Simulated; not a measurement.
The input, for the program:

```yaml
crystal:
  periodic: [false, false, false]
  atoms:
    - {symbol: P, position_ang: [-0.009704, -0.000150, -0.035641]}
    - {symbol: H, position_ang: [1.674267, 0.017947, 0.429035]}
    - {symbol: H, position_ang: [-0.700192, 1.166680, 0.331478]}
    - {symbol: H, position_ang: [-0.675868, -1.180022, 0.334723]}
basis:
  gaussian: {orbitals: cc-pVDZ, point_charges: [{charge: 0.50, position_ang: [4.923, 0.512, 0.028]}]}
total_charge: 1
magnetization: {spin_polarized: false, initial_magnetization: 1}
correlation: {method: sc_nevpt2, electrons: valence, active_space: {window: {electrons: 3, orbitals: 2}}}
output: {forces: true}
```

```sh
$ dft run in.yaml --threads 1 --pin off --events-out ev --progress --plain --max-ram 2393MiB
```

Log:

```
324 factors; integrals over basis functions are off by at most 1.6e-3 eV
mean field evaluation 1: about -9307.4180 eV, gradient 9.0e0 eV
mean field evaluation 2: about -9307.4353 eV, gradient 9.0e0 eV
mean field evaluation 4: about -9307.9837 eV, gradient 6.6e-1 eV
mean field evaluation 8: about -9307.9894 eV, gradient 2.7e-2 eV
mean field -9307.98940369 eV, -342.0623014039 hartree, gradient 1.8e-6 eV, S^2 0.750000; 0 other end points of the search recorded, 0 dependent functions left out
reference -9307.98940369 eV, -342.0623014039 hartree; 9, 8 occupied and 24, 25 virtual orbitals, 324 factors
state -9307.98940369 eV, -342.0623014039 hartree
state -9307.98940369 eV, -342.0623014039 hartree; corrected -9310.85230571 eV, -342.1675111124 hartree
WARN: 1 active orbitals are nearly empty or full. The corrections depend on them more than the energy does, and are more stable in an active space without them
the calculation of the forces begins
Error: an active orbital is full or empty, and SC-NEVPT2 has no forces then: leave it out of the active space
```

The run gave no result to rely on (stopped by an error).

Ran on 1 thread of Arm Neoverse V1, shared host: 0.33 s wall, 0.06 GiB peak host memory.
